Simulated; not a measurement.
Born–Oppenheimer molecular dynamics of H₄N (5 atoms, charge 1, multiplicity 1). It starts from a relaxed structure.

Theory: RKS B3LYP-D4/6-31G.

```yaml
ensemble: NVT, Langevin thermostat
time_step: 0.5 fs
steps_asked: 266
set_temperature: 1000 K
friction: 0.001 /fs
seed: 230364
```

First frame:

```xyz
5
Properties=species:S:1:pos:R:3
N 0.000 0.000 0.000
H 0.456 -0.450 0.805
H -0.977 0.217 0.236
H 0.024 -0.637 -0.808
H 0.498 0.870 -0.234
```

(1) What does the run give?

(2) What happens to the structure?

(3) How do temperature and energy run in time?

Answers

(1) The run went to its last step.

```json
{"steps done": "266", "time covered": "133 fs", "mean temperature over the second half": "434 K", "spread of the potential energy over the second half": "16.0 meV per atom", "mean potential energy of the second half above the start": "46.0 meV per atom"}
```

The mean temperature of the second half is 57 % below the set value. A run of 0.13 ps of so small a system gives no equilibrium averages. Limits of this set-up: no polarisation functions.

(2) The same pairs are bonded in the first frame and the last. Pairs count as bonded within 1.25 times the sum of covalent radii (0.12 Å more for H–H). Another seed would give other details.

(3) 
```json
{"time (fs)": "0", "T (K)": "800", "potential energy less start (eV)": "0.000"}
{"time (fs)": "11.5", "T (K)": "549", "potential energy less start (eV)": "0.164"}
{"time (fs)": "23", "T (K)": "299", "potential energy less start (eV)": "0.316"}
{"time (fs)": "34.5", "T (K)": "325", "potential energy less start (eV)": "0.332"}
{"time (fs)": "46", "T (K)": "334", "potential energy less start (eV)": "0.289"}
{"time (fs)": "57.5", "T (K)": "353", "potential energy less start (eV)": "0.207"}
{"time (fs)": "69", "T (K)": "307", "potential energy less start (eV)": "0.246"}
{"time (fs)": "80.5", "T (K)": "235", "potential energy less start (eV)": "0.270"}
{"time (fs)": "92", "T (K)": "562", "potential energy less start (eV)": "0.189"}
{"time (fs)": "103.5", "T (K)": "650", "potential energy less start (eV)": "0.144"}
{"time (fs)": "115", "T (K)": "571", "potential energy less start (eV)": "0.183"}
{"time (fs)": "126.5", "T (K)": "468", "potential energy less start (eV)": "0.226"}
```

Time of the run: 63 s on 1 thread of Arm Neoverse V2, with other jobs on the host, peak memory 0.07 GiB.
